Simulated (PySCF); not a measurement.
# One shape, several levels: CH2ClFO2 (SMILES OC(O)(F)Cl)

Aim: a comparison of 6 runs (HF/STO-3G, HF/def2-SVP, B3LYP/6-31G*, B3LYP/def2-SVP, PBE0/def2-SVP, SVWN5/def2-SVPD) of CH2ClFO2. The job is set up through a Python script.

The calculation is run with PySCF 2.14.0.

### 1 The structure to begin with

CH2ClFO2: 7 atoms, total charge 0, spin state singlet. As SMILES, `OC(O)(F)Cl`. The coordinates come from a PBE0-D4/def2-TZVP relaxation. This is one conformer, not always the lowest.

Bond lengths: O1–C2 1.362 Å, C2–O3 1.361 Å, C2–F4 1.344 Å, C2–Cl5 1.788 Å, O1–H6 0.963 Å, O3–H7 0.966 Å. Angles: O1–C2–O3 114.2°, O1–C2–F4 105.3°, O1–C2–Cl5 112.0°, O3–C2–F4 110.8°, O3–C2–Cl5 106.1°, F4–C2–Cl5 108.3°, C2–O1–H6 108.2°, C2–O3–H7 107.0°.

### 2 Energy and forces at HF/STO-3G (run 1)

run.py reads:

```python
import pyscf.grad
from pyscf import gto, scf

molecule = gto.M(
    atom='''
O   -1.014300   0.070500   0.637700
C   -0.053000  -0.102500  -0.311200
O    1.217700  -0.108700   0.177100
F   -0.343500  -1.273800  -0.902000
Cl  -0.100800   1.181500  -1.554500
H   -0.894100   0.941300   1.031900
H    1.249300  -0.776200   0.875200
''',
    max_memory=1860,
    basis='sto-3g',
    verbose=4,
)

myscf = scf.RHF(molecule)
myscf.conv_tol = 1e-10
myscf.kernel()
if not myscf.converged:
    myscf = myscf.newton().run(myscf.mo_coeff, myscf.mo_occ)

e_tot = myscf.e_tot
print('E = %.10f Eh' % e_tot)
grad = myscf.Gradients().kernel()
myscf.analyze()
```

On the command line:

```console
OMP_NUM_THREADS=1 python run.py
```

The log of the run:

```text
PySCF version 2.14.0

[... 77 lines left out ...]
Total Energy =                        -738.857009095108765
[... 3 lines left out ...]
Two-electron Coulomb Energy =          595.562816469034601
[... 5 lines left out ...]
MO #3   energy= -20.3360908552102  occ= 2
[... 3 lines left out ...]
MO #7   energy= -7.8297510206411   occ= 2
[... 3 lines left out ...]
MO #11  energy= -1.40878521583974  occ= 2
[... 3 lines left out ...]
MO #15  energy= -0.740485000349066 occ= 2
[... 3 lines left out ...]
MO #19  energy= -0.521025226125219 occ= 2
[... 3 lines left out ...]
MO #23  energy= -0.41995410721488  occ= 2
[... 3 lines left out ...]
MO #27  energy= 0.542131143659564  occ= 0
[... 3 lines left out ...]
MO #31  energy= 0.727518835752385  occ= 0
[... 2 lines left out ...]
pop of  0 O 1s            1.99989
pop of  0 O 2s            1.67330
pop of  0 O 2px           1.62127
pop of  0 O 2py           1.42328
pop of  0 O 2pz           1.50035
pop of  1 C 1s            1.99989
pop of  1 C 2s            1.06916
pop of  1 C 2px           0.86939
pop of  1 C 2py           0.84241
pop of  1 C 2pz           0.86606
pop of  2 O 1s            1.99989
pop of  2 O 2s            1.67716
pop of  2 O 2px           1.38563
pop of  2 O 2py           1.63713
pop of  2 O 2pz           1.52097
pop of  3 F 1s            1.99996
pop of  3 F 2s            1.88305
pop of  3 F 2px           1.92699
pop of  3 F 2py           1.45725
pop of  3 F 2pz           1.83085
pop of  4 Cl 1s           2.00000
pop of  4 Cl 2s           1.99994
pop of  4 Cl 3s           1.92491
pop of  4 Cl 2px          1.99999
pop of  4 Cl 2py          1.99984
pop of  4 Cl 2pz          1.99985
pop of  4 Cl 3px          1.98194
pop of  4 Cl 3py          1.61120
pop of  4 Cl 3pz          1.63733
pop of  5 H 1s            0.82769
pop of  6 H 1s            0.83345
 ** Mulliken atomic charges  **
charge of    0O =     -0.21809
charge of    1C =      0.35309
charge of    2O =     -0.22078
charge of    3F =     -0.09810
charge of    4Cl =     -0.15498
charge of    5H =      0.17231
charge of    6H =      0.16655
Dipole moment(X, Y, Z, Debye):  0.26335, -0.50091,  2.75772
```

Run time: 2.9 s. Hardware: 1 thread of Intel Xeon at 2.70GHz, shared host; peak memory 0.12 GiB.

### 3 Energy and gradient at HF/def2-SVP (run 2)

input.py reads:

```python
import pyscf.grad
from pyscf import gto

mol = gto.M(
    atom='''
O   -1.014300   0.070500   0.637700
C   -0.053000  -0.102500  -0.311200
O    1.217700  -0.108700   0.177100
F   -0.343500  -1.273800  -0.902000
Cl  -0.100800   1.181500  -1.554500
H   -0.894100   0.941300   1.031900
H    1.249300  -0.776200   0.875200
''',
    max_memory=1860,
    verbose=4,
    basis='def2-svp',
)

mf = mol.RHF()
mf.conv_tol = 1e-10
mf.kernel()
if not mf.converged:
    mf = mf.newton().run(mf.mo_coeff, mf.mo_occ)

e_final = mf.e_tot
print('Final energy', e_final)
grad = mf.Gradients().kernel()
mf.analyze()
```

On the command line:

```console
OMP_NUM_THREADS=1 python input.py
```

The log of the run:

```text
PySCF version 2.14.0

[... 80 lines left out ...]
Nuclear Repulsion Energy =             251.278734968338085
[... 9 lines left out ...]
MO #4   energy= -20.6140768000056  occ= 2
[... 7 lines left out ...]
MO #12  energy= -1.39012608434791  occ= 2
[... 7 lines left out ...]
MO #20  energy= -0.641396056981284 occ= 2
[... 7 lines left out ...]
MO #28  energy= 0.241305920785038  occ= 0
[... 7 lines left out ...]
MO #36  energy= 0.784685799560598  occ= 0
[... 7 lines left out ...]
MO #44  energy= 1.11266543407074   occ= 0
[... 7 lines left out ...]
MO #52  energy= 1.43077148256541   occ= 0
[... 7 lines left out ...]
MO #60  energy= 1.84436693558655   occ= 0
[... 7 lines left out ...]
MO #68  energy= 2.51484908693388   occ= 0
[... 7 lines left out ...]
MO #76  energy= 3.45422334768974   occ= 0
[... 7 lines left out ...]
MO #84  energy= 4.24626443267312   occ= 0
[... 55 lines left out ...]
pop of  3 F 3dz^2         0.00067
pop of  3 F 3dxz          0.00031
pop of  3 F 3dx2-y2       0.00175
pop of  4 Cl 1s           2.00000
pop of  4 Cl 2s           1.99998
pop of  4 Cl 3s           1.87717
pop of  4 Cl 4s           0.00375
pop of  4 Cl 2px          2.00000
pop of  4 Cl 2py          1.99999
pop of  4 Cl 2pz          1.99999
pop of  4 Cl 3px          1.97300
pop of  4 Cl 3py          1.60695
pop of  4 Cl 3pz          1.63852
pop of  4 Cl 4px          0.00107
pop of  4 Cl 4py          0.00204
pop of  4 Cl 4pz          0.00187
pop of  4 Cl 3dxy         0.00059
pop of  4 Cl 3dyz         0.00960
pop of  4 Cl 3dz^2        0.00194
pop of  4 Cl 3dxz         0.00066
pop of  4 Cl 3dx2-y2      0.00288
pop of  5 H 1s            0.63478
pop of  5 H 2s            0.01706
pop of  5 H 2px           0.00123
pop of  5 H 2py           0.00240
pop of  5 H 2pz           0.00177
pop of  6 H 1s            0.64039
pop of  6 H 2s            0.01684
pop of  6 H 2px           0.00112
pop of  6 H 2py           0.00195
pop of  6 H 2pz           0.00226
 ** Mulliken atomic charges  **
charge of    0O =     -0.50428
charge of    1C =      0.76716
charge of    2O =     -0.50551
charge of    3F =     -0.31758
charge of    4Cl =     -0.11998
charge of    5H =      0.34277
charge of    6H =      0.33744
Dipole moment(X, Y, Z, Debye):  0.46081,  0.59758,  2.67027
```

Run time: 7.8 s. Hardware: 1 thread of Intel Xeon at 2.70GHz, shared host; peak memory 0.17 GiB.

Runs 3 to 5 aren't shown in full; the table further down has their settings and results.

### 4 Energy and gradient at SVWN5/def2-SVPD (run 6)

calc.py reads:

```python
import pyscf.grad
from pyscf import gto, dft

mol = gto.M(
    atom='''
O       -1.014300       0.070500       0.637700
C       -0.053000      -0.102500      -0.311200
O        1.217700      -0.108700       0.177100
F       -0.343500      -1.273800      -0.902000
Cl      -0.100800       1.181500      -1.554500
H       -0.894100       0.941300       1.031900
H        1.249300      -0.776200       0.875200
''',
    verbose=4,
    basis='def2-svpd',
    max_memory=1860,
)

calc0 = dft.RKS(mol, xc='svwn')
calc0.conv_tol = 1e-10
calc0.grids.level = 5
calc0.kernel()
if not calc0.converged:
    calc0 = calc0.newton().run(calc0.mo_coeff, calc0.mo_occ)

e_final = calc0.e_tot
print('E = %.10f Eh' % e_final)
grad = calc0.Gradients().kernel()
calc0.analyze()
```

On the command line:

```console
OMP_NUM_THREADS=1 python calc.py
```

The log of the run:

```text
PySCF version 2.14.0

[... 103 lines left out ...]
DFT Exchange-Correlation Energy =      -58.417391317127091
[... 13 lines left out ...]
MO #12  energy= -0.968168132980288 occ= 2
[... 11 lines left out ...]
MO #24  energy= -0.294358062366888 occ= 2
[... 11 lines left out ...]
MO #36  energy= 0.108279316220955  occ= 0
[... 11 lines left out ...]
MO #48  energy= 0.268076015470168  occ= 0
[... 11 lines left out ...]
MO #60  energy= 0.423389315300325  occ= 0
[... 11 lines left out ...]
MO #72  energy= 0.627092867711704  occ= 0
[... 11 lines left out ...]
MO #84  energy= 0.913389467801955  occ= 0
[... 11 lines left out ...]
MO #96  energy= 1.43581518540954   occ= 0
[... 11 lines left out ...]
MO #108 energy= 1.92670089758384   occ= 0
[... 11 lines left out ...]
MO #120 energy= 2.89562894344238   occ= 0
[... 11 lines left out ...]
MO #132 energy= 3.87655022785114   occ= 0
[... 103 lines left out ...]
pop of  4 Cl 4py          0.00312
pop of  4 Cl 4pz          0.00247
pop of  4 Cl 5px          0.00023
pop of  4 Cl 5py          0.00053
pop of  4 Cl 5pz          0.00067
pop of  4 Cl 3dxy         0.00123
pop of  4 Cl 3dyz         0.00720
pop of  4 Cl 3dz^2        0.00322
pop of  4 Cl 3dxz         0.00177
pop of  4 Cl 3dx2-y2      0.00286
pop of  4 Cl 4dxy         0.00082
pop of  4 Cl 4dyz         0.00039
pop of  4 Cl 4dz^2        0.00089
pop of  4 Cl 4dxz         0.00087
pop of  4 Cl 4dx2-y2      0.00056
pop of  5 H 1s            0.61955
pop of  5 H 2s            0.01388
pop of  5 H 2px           0.00252
pop of  5 H 2py           0.00247
pop of  5 H 2pz           0.00279
pop of  5 H 3px           0.00108
pop of  5 H 3py           0.00067
pop of  5 H 3pz           0.00110
pop of  6 H 1s            0.62449
pop of  6 H 2s            0.01379
pop of  6 H 2px           0.00217
pop of  6 H 2py           0.00285
pop of  6 H 2pz           0.00276
pop of  6 H 3px           0.00160
pop of  6 H 3py           0.00062
pop of  6 H 3pz           0.00078
 ** Mulliken atomic charges  **
charge of    0O =     -0.46061
charge of    1C =      0.57972
charge of    2O =     -0.46821
charge of    3F =     -0.25405
charge of    4Cl =     -0.10373
charge of    5H =      0.35594
charge of    6H =      0.35094
Dipole moment(X, Y, Z, Debye):  0.39110,  0.37390,  2.46414
```

Wall time 40 s (1 thread of Intel Xeon at 2.70GHz, shared host); peak memory 0.84 GiB.

### 5 The series

| run | level | Cartesian functions | integration grid | energy (Eh) | dipole moment (D) | HOMO energy (eV) | LUMO energy (eV) | wall time |
| --- | --- | --- | --- | --- | --- | --- | --- | --- |
| 1 | HF/STO-3G | no | – | -738.857009 | 2.82 | -10.90 | 9.13 | 2.9 s |
| 2 | HF/def2-SVP | no | – | -747.324910 | 2.77 | -12.69 | 4.47 | 7.8 s |
| 3 | B3LYP/6-31G* (Cartesian functions) | yes | 5 | -749.779427 | 2.67 | -8.49 | 0.42 | 38 s |
| 4 | B3LYP/def2-SVP | no | 5 | -749.447238 | 2.58 | -8.45 | 0.79 | 42 s |
| 5 | PBE0/def2-SVP | no | 5 | -748.996207 | 2.66 | -8.84 | 1.08 | 40 s |
| 6 | SVWN5/def2-SVPD | no | 5 | -745.966986 | 2.52 | -7.74 | -1.17 | 40 s |

### 6 Results

| quantity | value |
| --- | --- |
| run 6: total energy | -745.96699 Eh |
| run 6: dipole moment | 2.52 D |
| run 6: HOMO energy | -7.74 eV |
| run 6: LUMO energy | -1.17 eV |
| run 6: HOMO–LUMO gap | 6.57 eV |
| run 6: largest force on an atom | 0.772 eV/Å |

The dipole moment (its size) runs from 2.52 D (SVWN5/def2-SVPD) to 2.82 D (HF/STO-3G). The two ends differ in method and basis. The HOMO–LUMO gap runs from 6.57 eV (SVWN5/def2-SVPD) to 20.03 eV (HF/STO-3G). Totals of different functionals can't be ranked against each other. In run 1 the basis is minimal, so the values are rough. All runs together took 2.8 min, the longest 42 s.
